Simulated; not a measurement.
## H$_{2}$Ge–NH, singlet: reading a ladder of total energies

Geometry: a point of a stretch scan, not a stationary point.

```tsv
atom	x (Å)	y (Å)	z (Å)
Ge	0.0000	0.0219	0.2649
N	0.0000	-0.1201	-1.4326
H	0.0000	1.3010	1.1272
H	0.0000	-2.0068	1.5623
H	0.0000	0.7989	-1.8754
```

Basis cc-pVDZ. Only valence electrons are correlated (noble-gas cores and the filled d shells of p-block atoms frozen), which leaves 12 electrons in 41 orbitals. Prefix R: restricted or restricted open-shell reference. No spin–orbit coupling is included, and no scalar relativity.

Full CI isn't at hand for all of this; RCCSDT(Q) serves as the reference, and is uncertain by about the last step of the cluster series.

Runs differ by some tens of microhartree through their thresholds, so steps under 0.03 kcal/mol mean nothing.

```csv
level,total energy (hartree)
RHF,-2131.353782
RMP2,-2131.641201
RCCSD,-2131.669846
RCCSD(T),-2131.684338
RCCSDT,-2131.685403
RCCSDT(Q),-2131.687122
```

Task: What is the correlation energy at RCCSDT(Q), and what share of it do RMP2 and RCCSDT recover?

Result: E(corr) = -2131.687122 − (-2131.353782) = -0.333340 hartree = -9.071 eV. RMP2: -0.287419 / -0.333340 = 86.22 %. RCCSDT: -0.331621 / -0.333340 = 99.48 %.

Task: By how many kcal/mol does RCCSD(T) miss RCCSDT(Q) (1 hartree = 627.509 kcal/mol), and which steps make up the rest?

Result: -2131.684338 − (-2131.687122) = 0.002784 hartree = 1.75 kcal/mol. Steps: RCCSDT − RCCSD(T) = -0.67, RCCSDT(Q) − RCCSDT = -1.08 kcal/mol. With more than one leading determinant such errors change with state and geometry, and needn't cancel in differences.

Run times: 18 timed runs behind this (inputs of 5 atoms) took 1.1 to 53 s of wall time each (median 3.3 s), on one thread of Arm Neoverse V2. Of these: CCSD(T)/cc-pVDZ (2 runs), 1.9 to 18 s each; CCSDT(Q)/cc-pVDZ (2 runs), 9.5 to 53 s each. Launch command: `dft run in.yaml --threads 1 --pin off --events-out ev --progress --plain --max-ram 2393MiB`. The times give a sense of scale, and aren't a controlled comparison. The hosts were shared, so the times are rough. The program was a development build.
